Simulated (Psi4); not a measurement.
# H3O+ (oxonium): CAM-B3LYP/aug-cc-pVTZ

Aim: the energy change on altering one bond length of H3O+ (oxonium) at CAM-B3LYP/aug-cc-pVTZ, from 2 runs. The job is set up through a Python script.

The results are computed with Psi4 1.11.

## (1) The molecule

H3O+: 4 atoms, total charge +1, spin state singlet. As SMILES, `[OH3+]`. The shape is that of a PBE0-D4/def2-TZVP optimisation.

Bond lengths: O1–H2 0.978 Å, O1–H3 0.978 Å, O1–H4 0.978 Å. Angles: H2–O1–H3 113.0°, H2–O1–H4 113.0°, H3–O1–H4 113.0°.

## (2) A single-point energy at CAM-B3LYP/aug-cc-pVTZ

File run.py:

```python
import psi4

psi4.set_memory(2200000000)
psi4.set_num_threads(1)
psi4.set_output_file('run.log', False)

geom = psi4.geometry("""
1 1
O      0.34387346    -0.10714747    -0.09970195
H      0.41396340     1.73560006     0.02861045
H     -0.77269012    -0.69596723    -1.45013803
H      0.01485325    -0.93248536     1.52126732
units bohr
symmetry c1
no_reorient
no_com
""")

psi4.set_options({
    'reference': 'rks',
    'puream': True,
    'e_convergence': 1e-09,
    'd_convergence': 1e-08,
    'scf_type': 'pk',
    'dft_radial_points': 99,
    'dft_spherical_points': 590,
})

e_tot, wfn = psi4.energy("cam-b3lyp/aug-cc-pVTZ", return_wfn=True)
psi4.oeprop(wfn, "LOWDIN_CHARGES", "WIBERG_LOWDIN_INDICES", "MULLIKEN_CHARGES")
print(f'cam-b3lyp/aug-cc-pVTZ energy: {e_tot:.10f} Eh')
for k, v in sorted(psi4.core.scalar_variables().items()):
    print(f'{k:45s} {v:18.10f}')
```

Run with:

```bash
$ python run.py
```

run.log:

```text
[...]
  Running in c1 symmetry.
[...]
  Nuclear repulsion =   13.956307389084099
[...]
  Multiplicity = 1
[...]
  Nalpha       = 5
  Nbeta        = 5
[...]
    Number of basis functions: 115
[...]
   @RKS iter   1:   -76.63900463549322    1.23917e-01   4.09378e-03 DIIS/ADIIS
[...]
   @RKS iter   8:   -76.70899289069612   -4.83595e-11   8.58224e-09 DIIS
[...]
    Orbital Energies [Eh]
    ---------------------
    Doubly Occupied:
       1A    -19.639051     2A     -1.534577     3A     -1.012873
       4A     -1.012843     5A     -0.818281
[...]
  @RKS Final Energy:   -76.70899289069612
   => Energetics <=
    Nuclear Repulsion Energy =             13.9563073890840990
    One-Electron Energy =                -128.5932929567003384
    Two-Electron Energy =                  44.8053778489976224
    DFT Exchange-Correlation Energy =      -6.8773851720775090
    Empirical Dispersion Energy =           0.0000000000000000
    VV10 Nonlocal Energy =                  0.0000000000000000
    Total Energy =                        -76.7089928906961234
[...]
 Multipole Moments:
 ------------------------------------------------------------------------------------
     Multipole            Electronic (a.u.)      Nuclear  (a.u.)        Total (a.u.)
 ------------------------------------------------------------------------------------
 L = 1.  Multiply by 2.5417464519 to convert [e a0] to [Debye]
 Dipole X            :         -2.6900229            2.4071142           -0.2829087
 Dipole Y            :          0.8382098           -0.7500323            0.0881775
 Dipole Z            :          0.7798962           -0.6978759            0.0820204
 Magnitude           :                                                    0.3074735
[...]
  Mulliken Charges: (a.u.)
   Center  Symbol    Alpha    Beta     Spin     Total
       1     O     3.91835  3.91835  0.00000  0.16331
       2     H     0.36055  0.36055  0.00000  0.27890
       3     H     0.36055  0.36055  0.00000  0.27891
       4     H     0.36056  0.36056  0.00000  0.27888
   Total alpha =  5.00000, Total beta =  5.00000, Total charge =  1.00000
  Lowdin Charges: (a.u.)
   Center  Symbol    Alpha    Beta     Spin     Total
       1     O     3.22832  3.22832  0.00000  1.54336
       2     H     0.59055  0.59055  0.00000 -0.18111
[...]
```

Standard output:

```text
cam-b3lyp/aug-cc-pVTZ energy: -76.7089928907 Eh
CURRENT ENERGY                                    -76.7089928907
CURRENT REFERENCE ENERGY                          -76.7089928907
DD SOLVATION ENERGY                                 0.0000000000
DFT FUNCTIONAL TOTAL ENERGY                       -76.7089928907
DFT TOTAL ENERGY                                  -76.7089928907
DFT VV10 ENERGY                                     0.0000000000
DFT XC ENERGY                                      -6.8773851721
GRID ELECTRONS ALPHA                                4.9999999824
GRID ELECTRONS BETA                                 4.9999999824
GRID ELECTRONS TOTAL                                9.9999999648
NUCLEAR REPULSION ENERGY                           13.9563073891
ONE-ELECTRON ENERGY                              -128.5932929567
PCM POLARIZATION ENERGY                             0.0000000000
PE ENERGY                                           0.0000000000
SCF ITERATION ENERGY                              -76.7089928907
SCF ITERATIONS                                      8.0000000000
SCF TOTAL ENERGY                                  -76.7089928907
TWO-ELECTRON ENERGY                                44.8053778490
XC GRID RADIAL POINTS                              99.0000000000
XC GRID SPHERICAL POINTS                          590.0000000000
XC GRID TOTAL POINTS                           227064.0000000000
```

Wall time 22 s (1 thread of AMD EPYC 7R43 (Zen 3), shared host); peak memory 0.92 GiB.

## (3) The distorted shape: energy and forces at CAM-B3LYP/aug-cc-pVTZ

File run.py:

```python
import psi4

psi4.set_memory(2200000000)
psi4.set_num_threads(1)
psi4.core.set_output_file('psi4.out', False)

molecule = psi4.geometry("""
1 1
O      0.51131643    -0.01884624     0.10281433
H      0.58140637     1.82390129     0.23112673
H     -0.77269012    -0.69596723    -1.45013803
H      0.18229621    -0.84418412     1.72378360
units au
symmetry c1
""")

options = {'basis': 'aug-cc-pVTZ', 'puream': True, 'e_convergence': 1e-09, 'd_convergence': 1e-08, 'scf_type': 'pk', 'dft_radial_points': 99, 'dft_spherical_points': 590}
psi4.set_options(options)

e_tot, wfn = psi4.gradient('CAM-B3LYP', return_wfn=True)
psi4.oeprop(wfn, 'MULLIKEN_CHARGES', 'WIBERG_LOWDIN_INDICES', 'MAYER_INDICES')
print('gradient / Eh bohr^-1')
print(e_tot.np.round(6))
print(f'energy = {wfn.energy():.10f} Eh')
for k, v in sorted(psi4.core.scalar_variables().items()):
    print(f'{k:45s} {v:18.10f}')
```

Run with:

```bash
$ python run.py
```

psi4.out:

```text
[...]
  Running in c1 symmetry.
[...]
  Nuclear repulsion =   13.346052389774892
[...]
  Multiplicity = 1
[...]
  Nalpha       = 5
  Nbeta        = 5
[...]
    Number of basis functions: 115
[...]
   @RKS iter   1:   -76.62454508268279    6.94696e-02   4.04482e-03 ADIIS/DIIS
[...]
   @RKS iter   9:   -76.69595004638806   -8.39862e-12   4.72301e-09 DIIS
[...]
    Orbital Energies [Eh]
    ---------------------
    Doubly Occupied:
       1A    -19.633013     2A     -1.505001     3A     -0.999000
       4A     -0.965458     5A     -0.802567
[...]
  @RKS Final Energy:   -76.69595004638806
   => Energetics <=
    Nuclear Repulsion Energy =             13.3460523897748917
    One-Electron Energy =                -127.5984594029081194
    Two-Electron Energy =                  44.3935741070268222
    DFT Exchange-Correlation Energy =      -6.8371171402816744
    Empirical Dispersion Energy =           0.0000000000000000
    VV10 Nonlocal Energy =                  0.0000000000000000
    Total Energy =                        -76.6959500463880772
[...]
 Multipole Moments:
 ------------------------------------------------------------------------------------
     Multipole            Electronic (a.u.)      Nuclear  (a.u.)        Total (a.u.)
 ------------------------------------------------------------------------------------
 L = 1.  Multiply by 2.5417464519 to convert [e a0] to [Debye]
 Dipole X            :          0.0026284           -0.6435382           -0.6409098
 Dipole Y            :         -0.0249266            0.1419298            0.1170032
 Dipole Z            :         -0.0439079            0.0818863            0.0379784
 Magnitude           :                                                    0.6526082
[...]
  -Total Gradient:
     Atom            X                  Y                   Z
    ------   -----------------  -----------------  -----------------
       1        0.044519883920     0.026481611925     0.059197167224
       2        0.001543728349    -0.000502088721     0.000695783718
       3       -0.047744096980    -0.026464396166    -0.060013835096
       4        0.001681018663     0.000484680220     0.000120678256
[...]
  Mulliken Charges: (a.u.)
   Center  Symbol    Alpha    Beta     Spin     Total
       1     O     3.98842  3.98842  0.00000  0.02317
       2     H     0.36048  0.36048  0.00000  0.27905
       3     H     0.29062  0.29062  0.00000  0.41877
       4     H     0.36049  0.36049  0.00000  0.27902
   Total alpha =  5.00000, Total beta =  5.00000, Total charge =  1.00000
  Mayer Bond Indices:
[...]
```

On the terminal:

```text
gradient / Eh bohr^-1
[[ 0.04452   0.026482  0.059197]
 [ 0.001544 -0.000502  0.000696]
 [-0.047744 -0.026464 -0.060014]
 [ 0.001681  0.000485  0.000121]]
energy = -76.6959500464 Eh
CURRENT ENERGY                                    -76.6959500464
CURRENT REFERENCE ENERGY                          -76.6959500464
DD SOLVATION ENERGY                                 0.0000000000
DFT FUNCTIONAL TOTAL ENERGY                       -76.6959500464
DFT TOTAL ENERGY                                  -76.6959500464
DFT VV10 ENERGY                                     0.0000000000
DFT XC ENERGY                                      -6.8371171403
GRID ELECTRONS ALPHA                                5.0000000005
GRID ELECTRONS BETA                                 5.0000000005
GRID ELECTRONS TOTAL                               10.0000000010
NUCLEAR REPULSION ENERGY                           13.3460523898
ONE-ELECTRON ENERGY                              -127.5984594029
PCM POLARIZATION ENERGY                             0.0000000000
PE ENERGY                                           0.0000000000
SCF ITERATION ENERGY                              -76.6959500464
SCF ITERATIONS                                      9.0000000000
SCF TOTAL ENERGY                                  -76.6959500464
TWO-ELECTRON ENERGY                                44.3935741070
XC GRID RADIAL POINTS                              99.0000000000
XC GRID SPHERICAL POINTS                          590.0000000000
XC GRID TOTAL POINTS                           227236.0000000000
```

Wall time 28 s (1 thread of AMD EPYC 7R43 (Zen 3), shared host); peak memory 0.92 GiB.

## (4) Summary of results

Level: CAM-B3LYP/aug-cc-pVTZ.

```
                                                         quantity         value
                                        first shape: total energy  -76.70899 Eh
                                         first shape: HOMO energy     -22.27 eV
                                         first shape: LUMO energy      -6.50 eV
                                       first shape: HOMO–LUMO gap      15.77 eV
                                    distorted shape: total energy  -76.69595 Eh
                                     distorted shape: HOMO energy     -21.84 eV
                                     distorted shape: LUMO energy      -6.99 eV
                                   distorted shape: HOMO–LUMO gap      14.85 eV
                        distorted shape: largest force on an atom    4.172 eV/Å
energy change with the O1–H3 bond stretched from 0.978 to 1.125 Å      0.355 eV
```

**Reading.** With the O1–H3 bond stretched from 0.978 to 1.125 Å the energy rises by 0.35 eV (8.2 kcal/mol). The first shape isn't relaxed at this level, so the change isn't measured from a minimum. Mulliken charges (first shape) run from +0.16 on O1 to +0.28 on H3; in a basis this large or diffuse they mean little. Mulliken charges (distorted shape) run from +0.02 on O1 to +0.42 on H3; in a basis this large or diffuse they mean little.
